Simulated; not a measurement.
System: Se, net charge 0, triplet state.

Basis-set convergence of Hartree-Fock and CCSD correlation energies (hartree) with the program. Valence correlation only, unless marked. UHF or UKS for open shells. Spin-orbit coupling is left out. Frozen are the shells of the preceding noble gas and the d and f shells that filled before the atom's block. Non-relativistic.

```json
[
 {"basis": "aug-cc-pVDZ", "functions": "36", "E(HF)": "-2399.79959", "E(corr, CCSD)": "-0.09251"},
 {"basis": "aug-cc-pVTZ", "functions": "59", "E(HF)": "-2399.87256", "E(corr, CCSD)": "-0.12035"},
 {"basis": "aug-cc-pVQZ", "functions": "93", "E(HF)": "-2399.87507", "E(corr, CCSD)": "-0.12814"}
]
```

Extrapolating the two largest sets (X = 3 and 4) as X^-3: E(corr) = (64·(-0.12814) - 27·(-0.12035))/37 = -0.1338 Eh, an estimate of the basis-set limit. The largest set recovers 95.8 % of it, the smallest 69.1 %.
